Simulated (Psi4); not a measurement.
**CHP (methylidynephosphane): B3LYP/6-311+G(d,p) (sweep point 5)**

Aim: the vertical electron affinity of CHP (methylidynephosphane) at B3LYP/6-311+G** (sweep point 5), from 2 runs. 

The results are computed with Psi4 1.11.

4 further runs of the same task are left out: 4 set aside as unsound or not needed.

**1. Starting point**

CHP: 3 atoms, total charge 0, spin state singlet. SMILES: `C#P`. The coordinates come from a GFN2-xTB relaxation.

Bond lengths: C1–P2 1.547 Å, C1–H3 1.056 Å. Angles: P2–C1–H3 179.7°.

**2. The energy at B3LYP/6-311+G(d,p) (sweep point 5)**

Contents of chp.dat:

```
memory 1600 MB

molecule {
  0 1
  C     -0.137100     0.059840    -0.066440
  P      1.149220    -0.512680     0.574210
  H     -1.012120     0.452840    -0.507770
  symmetry c1
}

set basis 6-311+G**
set reference rks
set puream true
set scf_type pk
set dft_radial_points 75
set dft_spherical_points 302

e_tot, wfn = energy("b3lyp", return_wfn=True)
```

Started as:

```
$ psi4 -i chp.dat -o chp.out -n 1
```

chp.out:

```text
[...]
  Running in c1 symmetry.
[...]
  Nuclear repulsion =   36.845191637469398
[...]
  Multiplicity = 1
[...]
  Nalpha       = 11
  Nbeta        = 11
[...]
    Number of basis functions: 58
[...]
   @RKS iter   1:  -379.63708183714095   -9.97776e-02   1.54550e-02 DIIS/ADIIS
[...]
   @RKS iter   9:  -380.03353120953170   -5.60019e-08   2.96607e-07 DIIS
[...]
    Orbital Energies [Eh]
    ---------------------
    Doubly Occupied:
       1A    -77.057463     2A    -10.210882     3A     -6.556372
       4A     -4.716742     5A     -4.716742     6A     -4.714300
       7A     -0.723777     8A     -0.553885     9A     -0.368626
      10A     -0.290896    11A     -0.290896
[...]
  @RKS Final Energy:  -380.03353120953170
   => Energetics <=
    Nuclear Repulsion Energy =             36.8451916374693980
    One-Electron Energy =                -596.6859508745264975
    Two-Electron Energy =                 203.1706626441851142
    DFT Exchange-Correlation Energy =     -23.3634346166597311
    Empirical Dispersion Energy =           0.0000000000000000
    VV10 Nonlocal Energy =                  0.0000000000000000
    Total Energy =                       -380.0335312095317590
[...]
 Multipole Moments:
 ------------------------------------------------------------------------------------
     Multipole            Electronic (a.u.)      Nuclear  (a.u.)        Total (a.u.)
 ------------------------------------------------------------------------------------
 L = 1.  Multiply by 2.5417464519 to convert [e a0] to [Debye]
 Dipole X            :         -1.2609225            1.3378075            0.0768850
 Dipole Y            :         -1.9186706            2.0305251            0.1118545
 Dipole Z            :         -0.0000000           -0.0000000           -0.0000000
 Magnitude           :                                                    0.1357304
[...]
```

Wall time 2.5 s (1 thread of Intel Xeon 6975P-C (Granite Rapids), shared host); peak memory 0.32 GiB.

**3. The doublet anion**

Contents of chp.dat:

```
memory 1.6 GB

molecule {
  -1 2
  C     -0.137100     0.059840    -0.066440
  P      1.149220    -0.512680     0.574210
  H     -1.012120     0.452840    -0.507770
  symmetry c1
}

set basis 6-311+G**
set reference uks
set puream true
set scf_type pk
set dft_radial_points 75
set dft_spherical_points 302
set maxiter 150

energy('b3lyp')
print_variables()
```

Started as:

```
$ psi4 -n 1 chp.dat chp.out
```

chp.out:

```text
[...]
  Running in c1 symmetry.
[...]
  Nuclear repulsion =   36.845191637469398
[...]
  Multiplicity = 2
[...]
  Nalpha       = 12
  Nbeta        = 11
[...]
    Number of basis functions: 58
[...]
   @UKS iter   1:  -379.45790146401373    7.94028e-02   1.76973e-02 DIIS/ADIIS
[...]
   @UKS iter  12:  -380.01538728656203   -1.31416e-08   2.85480e-07 DIIS
[...]
   @S^2 Observed:                7.533864080E-01
[...]
    Orbital Energies [Eh]
    ---------------------
    Alpha Occupied:
       1A    -76.813347     2A     -9.960229     3A     -6.311973
       4A     -4.473380     5A     -4.471640     6A     -4.470743
       7A     -0.493977     8A     -0.328228     9A     -0.140762
      10A     -0.076526    11A     -0.067259    12A      0.091519
    Alpha Virtual:
      13A      0.136634    14A      0.142230    15A      0.159410
      16A      0.172531    17A      0.178436    18A      0.200867
      19A      0.241626    20A      0.251073    21A      0.293218
      22A      0.314878    23A      0.365053    24A      0.476408
      25A      0.476614    26A      0.551564    27A      0.691055
[...]
  @UKS Final Energy:  -380.01538728656203
   => Energetics <=
    Nuclear Repulsion Energy =             36.8451916374693980
    One-Electron Energy =                -601.8872783467372756
    Two-Electron Energy =                 208.5630964637343823
    DFT Exchange-Correlation Energy =     -23.5363970410285326
    Empirical Dispersion Energy =           0.0000000000000000
    VV10 Nonlocal Energy =                  0.0000000000000000
    Total Energy =                       -380.0153872865620315
[...]
 Multipole Moments:
 ------------------------------------------------------------------------------------
     Multipole            Electronic (a.u.)      Nuclear  (a.u.)        Total (a.u.)
 ------------------------------------------------------------------------------------
 L = 1.  Multiply by 2.5417464519 to convert [e a0] to [Debye]
 Dipole X            :         -1.0724884            1.3378075            0.2653191
 Dipole Y            :         -1.6166313            2.0305251            0.4138939
 Dipole Z            :          0.0000000           -0.0000000            0.0000000
 Magnitude           :                                                    0.4916323
[...]
```

It took 3.3 s on 1 thread of Intel Xeon 6975P-C (Granite Rapids), shared host; peak memory 0.32 GiB.

**4. What came out**

Level: B3LYP/6-311+G** (sweep point 5).

| quantity | value |
| --- | --- |
| singlet CHP: total energy | -380.03353 Eh |
| singlet CHP: dipole moment | 0.34 D |
| singlet CHP: HOMO energy | -7.92 eV |
| singlet CHP: LUMO energy | -1.70 eV |
| singlet CHP: HOMO–LUMO gap | 6.21 eV |
| doublet anion: total energy | -380.01539 Eh |
| doublet anion: HOMO energy (highest over α and β) | 2.49 eV |
| doublet anion: LUMO energy (lowest over α and β) | 3.72 eV |
| doublet anion: ⟨S²⟩ | 0.753 |
| vertical electron affinity (to the doublet anion) | -0.494 eV |

**Reading.** The anion lies 0.49 eV (11.4 kcal/mol) above the neutral: the electron isn't bound at this level, and such a value depends on the basis. The HOMO (doublet anion) lies at positive energy, 2.49 eV; only total energies tell whether the electron is bound.
